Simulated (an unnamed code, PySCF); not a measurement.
Species: C2H4N (charge 0, doublet). It need not be the lowest isomer of its formula. 
Geometry from a B3LYP-D3(BJ)/def2-TZVP (unnamed code) optimisation:
```xyz
7

C     -0.0055    -0.3400     0.7380
N      0.0239     0.9117    -0.0030
C     -0.0125    -0.3447    -0.7357
H     -0.9209    -0.5404     1.2869
H     -0.9331    -0.5486    -1.2745
H      0.9033    -0.5884     1.2783
H      0.8910    -0.5965    -1.2831
```
Charge 0, spin multiplicity 2.

Property: atomisation energy (electronic, to ground-state atoms), in kcal/mol. Valence correlation only, unless marked. UHF or UKS for open shells. No spin-orbit coupling. Non-relativistic. The coupled-cluster limit lacks core correlation, which all-electron functionals hold. Basis-set limits of correlation are two-point, X^-3; Hartree-Fock from the larger set. The bracket is a focal-point correction in the basis named.

```
level                                                     program  atomisation energy (kcal/mol)
-------------------------------------------------  --------------  -----------------------------
HF/cc-pVTZ                                                unnamed                          435.1
BLYP-D3(BJ)/def2-TZVPD                            unnamed + dftd3                          625.9
PBE0/def2-SVP                                             unnamed                          633.3
PBE0/def2-TZVP                                            unnamed                          627.9
PBE0/def2-TZVPD                                           unnamed                          628.2
r2SCANh-D4/def2-TZVPD                             unnamed + dftd4                          620.3
PW6B95-D3(BJ)/def2-TZVPD                            PySCF + dftd3                          625.0
MN15/def2-TZVPD                                             PySCF                          622.4
HSE06/def2-TZVPD                                          unnamed                          628.9
B2PLYP-D4/def2-TZVPD                              unnamed + dftd4                          614.6
B2PLYP/def2-TZVPD                                         unnamed                          613.3
SCS-MP2/6-31G                                             unnamed                          509.4
CCSD/6-31G                                                unnamed                          506.0
CCSD(T)/6-31G*                                            unnamed                          559.6
RI-MP2/CBS(cc-pVTZ,cc-pVQZ)+[CCSD(T)-MP2]/cc-pVTZ         unnamed                          616.8
```
